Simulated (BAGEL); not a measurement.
# UHF/aug-cc-pVDZ (density fitting with qzvpp-jkfit) run of C2H5Si (SMILES C=C[SiH2])

What is the vertical doublet–quartet gap of C2H5Si at UHF/aug-cc-pVDZ (density fitting with qzvpp-jkfit)? 

Program for the calculation: BAGEL 1.2.2.

2 further runs of the same task are left out: 1 that didn't finish, 1 set aside as unsound or not needed.

## (1) The system as given

C2H5Si: 8 atoms, total charge 0, spin state doublet. As SMILES, `C=C[SiH2]`. The shape is that of a PBE0-D4/def2-TZVP optimisation.

Bond lengths: C1–C2 1.338 Å, C2–Si3 1.837 Å, C1–H4 1.086 Å, C1–H5 1.086 Å, C2–H6 1.089 Å, Si3–H7 1.487 Å, Si3–H8 1.487 Å. Angles: C1–C2–Si3 124.1°, C1–C2–H6 118.0°, Si3–C2–H6 117.8°, C2–C1–H4 121.8°, C2–C1–H5 122.0°, C2–Si3–H7 112.1°, C2–Si3–H8 113.3°, H4–C1–H5 116.2°, H7–Si3–H8 112.2°.

## (2) The energy at UHF/aug-cc-pVDZ (density fitting with qzvpp-jkfit)

Input file input.json:

```json
{ "bagel": [

{
  "title": "molecule",
  "basis": "aug-cc-pvdz.json",
  "df_basis": "qzvpp-jkfit",
  "angstrom": "true",
  "geometry": [
    { "atom": "C", "xyz": [      -0.408600,       0.930200,      -0.877900 ] },
    { "atom": "C", "xyz": [      -0.357700,       0.348900,       0.326600 ] },
    { "atom": "Si", "xyz": [       0.886400,      -0.913500,       0.807600 ] },
    { "atom": "H", "xyz": [       0.266200,       0.644900,      -1.679900 ] },
    { "atom": "H", "xyz": [      -1.129000,       1.708400,      -1.111700 ] },
    { "atom": "H", "xyz": [      -1.056700,       0.689200,       1.089200 ] },
    { "atom": "H", "xyz": [       1.531500,      -1.544100,      -0.375100 ] },
    { "atom": "H", "xyz": [       0.360000,      -1.921200,       1.765400 ] }
  ]
},

{ "title": "uhf", "nopen": 1 },

{ "title": "print", "file": "orbitals.molden", "orbitals": "true" }

]}
```

The basis set aug-cc-pVDZ is read from a file made from the Basis Set Exchange's data (not shown).

On the command line:

```
$ BAGEL_NUM_THREADS=1 BAGEL input.json > input.out
```

Log:

```text
* using 1 threads per process

  ===============================================================
  ===============================================================

  *** Geometry ***

  { "atom" : "C", "xyz" : [     -0.772142,      1.757823,     -1.658991 ] },
  { "atom" : "C", "xyz" : [     -0.675955,      0.659325,      0.617185 ] },
  { "atom" : "Si", "xyz" : [      1.675053,     -1.726265,      1.526143 ] },
  { "atom" : "H", "xyz" : [      0.503045,      1.218684,     -3.174551 ] },
  { "atom" : "H", "xyz" : [     -2.133501,      3.228408,     -2.100809 ] },
  { "atom" : "H", "xyz" : [     -1.996874,      1.302399,      2.058290 ] },
  { "atom" : "H", "xyz" : [      2.894116,     -2.917926,     -0.708836 ] },
  { "atom" : "H", "xyz" : [      0.680301,     -3.630542,      3.336123 ] },

  Number of auxiliary basis functions:      368

  Since a DF basis is specified, we compute 2- and 3-index integrals:
    o Being stored without compression. Storage requirement is 0.041 GB

  Number of basis functions:      118
  Number of electrons      :       31

    * METHOD: MOLECULE                             0.18

  *** Open-shell HF ***

  === Nuclear Repulsion ===
    90.6432122332

      * DIIS with orbital gradients will be used.

  === UHF iteration (aug-cc-pvdz.json) ===
      0       -367.10100226          0.04591432           0.11
      1       -367.23822263          0.04595168           0.12
      2       -367.37545310          0.02805182           0.12
      3       -367.50481817          0.00377108           0.12
      4       -367.51767156          0.00194040           0.11
      5       -367.52216089          0.00086744           0.11
      6       -367.52320821          0.00030199           0.11
      7       -367.52332939          0.00012204           0.11
      8       -367.52345588          0.00006928           0.12
      9       -367.52355599          0.00004665           0.11
     10       -367.52366542          0.00003846           0.11
     11       -367.52374504          0.00003334           0.11
     12       -367.52381871          0.00001753           0.12
     13       -367.52382561          0.00000540           0.11
     14       -367.52382559          0.00000228           0.11
     15       -367.52382576          0.00000154           0.11
     16       -367.52382582          0.00000048           0.11
     17       -367.52382582          0.00000017           0.11
     18       -367.52382582          0.00000009           0.11
     19       -367.52382582          0.00000005           0.11
     20       -367.52382582          0.00000002           0.11
     21       -367.52382582          0.00000002           0.11
     22       -367.52382582          0.00000001           0.11
    * SCF iteration converged.

    * S^2 (UHF) is 0.8953

    * Permanent dipole moment:
           (    0.204621,    -0.197811,     0.143839) a.u.

    * METHOD: UHF                                  2.75

    * METHOD: PRINT                                0.03

  ===============================================================
```

Run time: 3.3 s. Hardware: 1 thread of Arm Neoverse V1, shared host; peak memory 0.12 GiB.

## (3) The quartet at the same level

Input file job.json:

```json
{ "bagel" : [

{
  "title" : "molecule",
  "basis" : "aug-cc-pvdz.json",
  "df_basis" : "qzvpp-jkfit",
  "angstrom" : true,
  "geometry" : [
    { "atom" : "C", "xyz" : [      -0.408600,       0.930200,      -0.877900 ] },
    { "atom" : "C", "xyz" : [      -0.357700,       0.348900,       0.326600 ] },
    { "atom" : "Si", "xyz" : [       0.886400,      -0.913500,       0.807600 ] },
    { "atom" : "H", "xyz" : [       0.266200,       0.644900,      -1.679900 ] },
    { "atom" : "H", "xyz" : [      -1.129000,       1.708400,      -1.111700 ] },
    { "atom" : "H", "xyz" : [      -1.056700,       0.689200,       1.089200 ] },
    { "atom" : "H", "xyz" : [       1.531500,      -1.544100,      -0.375100 ] },
    { "atom" : "H", "xyz" : [       0.360000,      -1.921200,       1.765400 ] }
  ]
},

{
  "title" : "uhf",
  "nopen" : 3
},

{
  "title" : "print",
  "file" : "orbitals.molden",
  "orbitals" : true
}

]}
```

The basis set aug-cc-pVDZ is read from a file made from the Basis Set Exchange's data (not shown).

On the command line:

```
$ BAGEL_NUM_THREADS=1 BAGEL job.json > job.out
```

Log:

```text
* using 1 threads per process

  ===============================================================
  ===============================================================

  *** Geometry ***

  { "atom" : "C", "xyz" : [     -0.772142,      1.757823,     -1.658991 ] },
  { "atom" : "C", "xyz" : [     -0.675955,      0.659325,      0.617185 ] },
  { "atom" : "Si", "xyz" : [      1.675053,     -1.726265,      1.526143 ] },
  { "atom" : "H", "xyz" : [      0.503045,      1.218684,     -3.174551 ] },
  { "atom" : "H", "xyz" : [     -2.133501,      3.228408,     -2.100809 ] },
  { "atom" : "H", "xyz" : [     -1.996874,      1.302399,      2.058290 ] },
  { "atom" : "H", "xyz" : [      2.894116,     -2.917926,     -0.708836 ] },
  { "atom" : "H", "xyz" : [      0.680301,     -3.630542,      3.336123 ] },

  Number of auxiliary basis functions:      368

  Since a DF basis is specified, we compute 2- and 3-index integrals:
    o Being stored without compression. Storage requirement is 0.041 GB

  Number of basis functions:      118
  Number of electrons      :       31

    * METHOD: MOLECULE                             0.18

  *** Open-shell HF ***

  === Nuclear Repulsion ===
    90.6432122332

      * DIIS with orbital gradients will be used.

  === UHF iteration (aug-cc-pvdz.json) ===
      0       -366.74529423          0.05016297           0.11
      1       -366.60474375          0.07040702           0.12
      2       -366.46602498          0.06544858           0.12
      3       -367.34148273          0.01205168           0.12
      4       -367.38258194          0.00295020           0.11
      5       -367.38906045          0.00099484           0.12
      6       -367.39005536          0.00055973           0.12
      7       -367.39027308          0.00023750           0.11
      8       -367.39033478          0.00005433           0.12
      9       -367.39034188          0.00002321           0.11
     10       -367.39034321          0.00000875           0.12
     11       -367.39034336          0.00000311           0.12
     12       -367.39034337          0.00000145           0.11
     13       -367.39034338          0.00000072           0.11
     14       -367.39034338          0.00000037           0.12
     15       -367.39034338          0.00000018           0.12
     16       -367.39034338          0.00000009           0.12
     17       -367.39034338          0.00000004           0.11
     18       -367.39034338          0.00000002           0.12
     19       -367.39034338          0.00000001           0.12
    * SCF iteration converged.

    * S^2 (UHF) is 3.7718

    * Permanent dipole moment:
           (    0.364154,    -0.247366,     0.080796) a.u.

    * METHOD: UHF                                  2.45

    * METHOD: PRINT                                0.03

  ===============================================================
```

It took 2.8 s on 1 thread of Arm Neoverse V1, shared host; peak memory 0.12 GiB.

## (4) Summary of results

Level: UHF/aug-cc-pVDZ (density fitting with qzvpp-jkfit).

```
                                        quantity          value
                           doublet: total energy  -367.52383 Eh
                          doublet: dipole moment         0.81 D
                                   doublet: ⟨S²⟩          0.895
                           quartet: total energy  -367.39034 Eh
                          quartet: dipole moment         1.14 D
                                   quartet: ⟨S²⟩          3.772
vertical energy of the quartet above the doublet       3.632 eV
```

At this shape the quartet lies 3.63 eV (350 kJ/mol) above the doublet. ⟨S²⟩ (doublet) is 0.90 where a pure doublet has 0.75: the reference is spin-contaminated.
